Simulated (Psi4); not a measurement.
# OMP2/def2-SVPD (density fitting for correlation) run of C3H4 (propyne)

What is the vertical singlet–triplet gap of C3H4 (propyne) at OMP2/def2-SVPD (density fitting for correlation)? 

Program for the calculation: Psi4 1.11.

3 further runs of the same task are left out: 3 set aside as unsound or not needed.

## (1) The molecule

C3H4: 7 atoms, total charge 0, spin state singlet. As SMILES, `C#CC`. The shape is that of a PBE0-D4/def2-TZVP optimisation.

Bond lengths: C1–C2 1.200 Å, C2–C3 1.449 Å, C1–H4 1.064 Å, C3–H5 1.093 Å, C3–H6 1.093 Å, C3–H7 1.093 Å. Angles: C1–C2–C3 180.0°, C2–C1–H4 180.0°, C2–C3–H5 110.9°, C2–C3–H6 110.9°, C2–C3–H7 110.9°, H5–C3–H6 108.0°, H5–C3–H7 108.0°, H6–C3–H7 108.0°.

## (2) The energy at OMP2/def2-SVPD (density fitting for correlation)

calc.py

```python
import psi4

psi4.set_memory(2200000000)
psi4.set_num_threads(1)
psi4.set_output_file('psi4.out', False)

mol = psi4.geometry("""
0 1
C     -1.347190    -0.669570    -0.791960
C     -0.396330    -0.196990    -0.233110
C      0.752130     0.373790     0.442180
H     -2.190260    -1.088470    -1.287720
H      1.261230     1.096880    -0.199350
H      0.449670     0.887820     1.357540
H      1.470770    -0.403460     0.712420
symmetry c1
""")

psi4.set_options(dict(basis='def2-SVPD', puream=True, e_convergence=1e-09, d_convergence=1e-08, scf_type='pk', num_frozen_docc=3))

energy_value = psi4.energy('omp2')
print(f'total energy {energy_value:.8f} hartree = {energy_value * 27.211386:.5f} eV')
for k, v in sorted(psi4.core.scalar_variables().items()):
    print(f'{k:45s} {v:18.10f}')
```

Run with:

```sh
python calc.py
```

psi4.out:

```text
[...]
  Running in c1 symmetry.
[...]
  Nuclear repulsion =   58.945343781628985
[...]
  Multiplicity = 1
[...]
  Nalpha       = 11
  Nbeta        = 11
[...]
    Number of basis functions: 92
[...]
   @RHF iter   1:  -115.71310248033001   -7.79212e-01   3.43684e-03 DIIS/ADIIS
[...]
   @RHF iter  10:  -115.78378027137100   -1.08855e-11   2.85797e-09 DIIS
[...]
    Orbital Energies [Eh]
    ---------------------
    Doubly Occupied:
       1A    -11.256177     2A    -11.239378     3A    -11.225291
       4A     -1.049131     5A     -0.949744     6A     -0.713726
       7A     -0.627168     8A     -0.592894     9A     -0.592893
      10A     -0.387219    11A     -0.387218
[...]
  @RHF Final Energy:  -115.78378027137100
   => Energetics <=
    Nuclear Repulsion Energy =             58.9453437816289849
    One-Electron Energy =                -271.4165706143750185
    Two-Electron Energy =                  96.6874465613750260
    Total Energy =                       -115.7837802713710005
[...]
 Multipole Moments:
 ------------------------------------------------------------------------------------
     Multipole            Electronic (a.u.)      Nuclear  (a.u.)        Total (a.u.)
 ------------------------------------------------------------------------------------
 L = 1.  Multiply by 2.5417464519 to convert [e a0] to [Debye]
 Dipole X            :         -1.7191037            1.9502263            0.2311226
 Dipole Y            :         -0.8544392            0.9693508            0.1149116
 Dipole Z            :         -1.0107624            1.1466301            0.1358677
 Magnitude           :                                                    0.2916889
[...]
	Warning: cc_lambda option is changed to TRUE
	For this residual convergence, default PCG convergence is:     1.00e-07
[...]
	DF-MP2 Total Energy (a.u.)         :  -116.19633239197285
[...]
	DF-MP2 Total Energy (a.u.)         :  -116.20129295628924
[...]
	DF-OMP2 Total Energy (a.u.)        :  -116.20129295629503
[...]
```

On the terminal:

```text
total energy -116.20129296 hartree = -3161.99824 eV
CURRENT CORRELATION ENERGY                         -0.4175126849
CURRENT ENERGY                                   -116.2012929563
CURRENT REFERENCE ENERGY                         -115.7837802714
DD SOLVATION ENERGY                                 0.0000000000
HF KINETIC ENERGY                                 115.0784402202
HF POTENTIAL ENERGY                              -230.8622204915
HF TOTAL ENERGY                                  -115.7837802714
HF VIRIAL RATIO                                     2.0061292111
MP2 CORRELATION ENERGY                             -0.4125521206
MP2 DOUBLES ENERGY                                 -0.4125521206
MP2 SINGLES ENERGY                                  0.0000000000
MP2 TOTAL ENERGY                                 -116.1963323920
NUCLEAR REPULSION ENERGY                           58.9453437816
OMP2 CORRELATION ENERGY                            -0.4175126849
OMP2 REFERENCE CORRECTION ENERGY                    0.0051575034
OMP2 TOTAL ENERGY                                -116.2012929563
ONE-ELECTRON ENERGY                              -271.4165706144
PCM POLARIZATION ENERGY                             0.0000000000
PE ENERGY                                           0.0000000000
SCF ITERATION ENERGY                             -115.7837802714
SCF ITERATIONS                                     10.0000000000
SCF TOTAL ENERGY                                 -115.7837802714
SCS(N)-MP2 CORRELATION ENERGY                     115.7837802714
SCS(N)-MP2 TOTAL ENERGY                             0.0000000000
SCS(N)-OMP2 CORRELATION ENERGY                    115.7837802714
SCS(N)-OMP2 TOTAL ENERGY                            0.0000000000
SCS-MP2 CORRELATION ENERGY                        115.7837802714
SCS-MP2 TOTAL ENERGY                                0.0000000000
SCS-OMP2 CORRELATION ENERGY                       115.7837802714
SCS-OMP2 TOTAL ENERGY                               0.0000000000
SOS-MP2 CORRELATION ENERGY                        115.7837802714
SOS-MP2 TOTAL ENERGY                                0.0000000000
SOS-OMP2 CORRELATION ENERGY                       115.7837802714
SOS-OMP2 TOTAL ENERGY                               0.0000000000
TWO-ELECTRON ENERGY                                96.6874465614
```

Wall time 11 s (1 thread of AMD EPYC 7B13 (Zen 3), shared host); peak memory 0.32 GiB.

## (3) The triplet, same level

input.in

```
memory 2200 MB

molecule {
  0 3
  C     -2.54582014    -1.26530392    -1.49658750
  C     -0.74895515    -0.37225715    -0.44051406
  C      1.42131971     0.70636073     0.83559910
  H     -4.13899154    -2.05691019    -2.43343813
  H      2.38337928     2.07280279    -0.37671690
  H      0.84975315     1.67773665     2.56537880
  H      2.77935249    -0.76242890     1.34627869
  units bohr
  symmetry c1
  no_reorient
  no_com
}

set {
  reference uhf
  puream true
  e_convergence 1e-09
  d_convergence 1e-08
  scf_type pk
  num_frozen_docc 3
  maxiter 100
}

e_tot, wfn = energy('omp2/def2-SVPD', return_wfn=True)
```

Run with:

```sh
psi4 input.in input.out -n 1
```

input.out:

```text
[...]
  Running in c1 symmetry.
[...]
  Nuclear repulsion =   58.945343807436494
[...]
  Multiplicity = 3
[...]
  Nalpha       = 12
  Nbeta        = 10
[...]
    Number of basis functions: 92
[...]
   @UHF iter   1:  -115.49119046036205   -5.57299e-01   3.45360e-03 ADIIS/DIIS
[...]
   @UHF iter  80:  -115.59861626544890   -1.35785e-10   9.84096e-09 DIIS
[...]
   @S^2 Observed:                2.020567564E+00
[...]
    Orbital Energies [Eh]
    ---------------------
    Alpha Occupied:
       1A    -11.253213     2A    -11.244267     3A    -11.240689
       4A     -1.102319     5A     -0.971870     6A     -0.739237
       7A     -0.636446     8A     -0.629448     9A     -0.592384
      10A     -0.517131    11A     -0.419591    12A     -0.190118
    Alpha Virtual:
      13A      0.092841    14A      0.124810    15A      0.156151
      16A      0.168449    17A      0.212891    18A      0.218802
      19A      0.237226    20A      0.240047    21A      0.255048
      22A      0.274796    23A      0.292137    24A      0.328537
      25A      0.353150    26A      0.359115    27A      0.365885
[...]
  @UHF Final Energy:  -115.59861626544890
   => Energetics <=
    Nuclear Repulsion Energy =             58.9453438074364939
    One-Electron Energy =                -271.0567853939376732
    Two-Electron Energy =                  96.5128253210522757
    Total Energy =                       -115.5986162654488965
  UHF NO Occupations:
  HONO-2 :   10  A 1.9949423
  HONO-1 :   11  A 1.0000000
[...]
 Multipole Moments:
 ------------------------------------------------------------------------------------
     Multipole            Electronic (a.u.)      Nuclear  (a.u.)        Total (a.u.)
 ------------------------------------------------------------------------------------
 L = 1.  Multiply by 2.5417464519 to convert [e a0] to [Debye]
 Dipole X            :          9.5997267           -9.3672401            0.2324866
 Dipole Y            :          4.7556112           -4.6560017            0.0996095
 Dipole Z            :          5.6170947           -5.5075123            0.1095824
 Magnitude           :                                                    0.2756454
[...]
	Warning: cc_lambda option is changed to TRUE
	For this residual convergence, default PCG convergence is:     1.00e-07
[...]
	DF-SCS-MP2 Total Energy (a.u.)     :  -115.95723618698331
	DF-SOS-MP2 Total Energy (a.u.)     :  -115.95642220917063
[...]
	DF-SCS-OMP2 Total Energy (a.u.)    :  -115.96121762735054
	DF-SOS-OMP2 Total Energy (a.u.)    :  -115.93176440656440
	DF-SCS(N)-OMP2 Total Energy (a.u.) :  -115.74874530341008
[...]
	DF-OMP2 Total Energy (a.u.)        :  -115.96370205073714
[...]
```

It took 36 s on 1 thread of AMD EPYC 7B13 (Zen 3), shared host; peak memory 0.32 GiB.

## (4) Summary of results

At OMP2/def2-SVPD (density fitting for correlation), 3 core orbitals frozen:

| quantity | value |
| --- | --- |
| singlet: total energy | -116.20129 Eh |
| singlet: HOMO energy (Hartree–Fock orbitals) | -10.54 eV |
| singlet: LUMO energy (Hartree–Fock orbitals) | 2.60 eV |
| singlet: HOMO–LUMO gap (Hartree–Fock orbitals) | 13.14 eV |
| singlet: correlation energy (3 core orbitals frozen) | -417.5 mEh |
| triplet: total energy | -115.96370 Eh |
| triplet: HOMO energy (Hartree–Fock orbitals) (highest over α and β) | -5.17 eV |
| triplet: LUMO energy (Hartree–Fock orbitals) (lowest over α and β) | 0.93 eV |
| triplet: correlation energy (3 core orbitals frozen) | -365.1 mEh |
| triplet: ⟨S²⟩ of the reference determinant | 2.021 |
| vertical energy of the triplet above the singlet | 6.465 eV |

In words: At this shape the triplet lies 6.47 eV (149 kcal/mol) above the singlet.
